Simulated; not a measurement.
Ideal-gas functions of FH$_{3}$Si, SMILES `F[SiH3]` at 400 K and 1 bar, from a frequency run at PBE0-D4/def2-TZVP.

Molar mass 50.11 g/mol, point group C3v (symmetry number 3), electronic degeneracy 1, moments of inertia 5.982, 35.51, 35.51 u Å². Harmonic wavenumbers (cm⁻¹, unscaled): 722, 722, 880, 956, 956, 987, 2248, 2256, 2256.

Use S(trans) = R[1.5 ln M + 2.5 ln T − 1.1517]; rotational temperatures θ = 24.2544 K / I; S(rot) = R[ln(√π/σ · √(T³/θAθBθC)) + 1.5]; for each mode x = 1.438777 ν̃/T, S = R[x/(eˣ − 1) − ln(1 − e⁻ˣ)] and H = RT x/(eˣ − 1); 1 cm⁻¹ = 0.0119627 kJ/mol; R = 8.31446 J/(mol·K).

Task: By hand: the entropy, in J/(mol·K).

Result: Translation 163.8. Rotation: θ = 4.0546, 0.683, 0.683 K, giving 80.2. Vibration, mode by mode: 2.38, 2.38, 1.52, 1.22, 1.22, 1.12, 0.02, 0.02, 0.02, in all 9.9. Electronic 0.0. Sum 253.9 J/(mol·K).

Task: By hand: H − E and G − E in kJ/mol, counted from the electronic energy.

Result: Zero-point energy ½ × 11983 × 0.0119627 = 71.7; thermal vibration 3.0; translation, rotation and pV give 4 RT = 13.3. H − E = 88.0 kJ/mol, and G − E = 88.0 − 400 × 253.9/1000 = -13.6 kJ/mol.

Vibration gives 4 % of the entropy.

Wall times of runs on this molecule (5 atoms): PBE0-D4/def2-TZVP relaxation, 2.8 s; PBE0-D4/def2-TZVP vibrational analysis, 7.5 s. They ran on 2 threads (processor not recorded). The program was a development build.
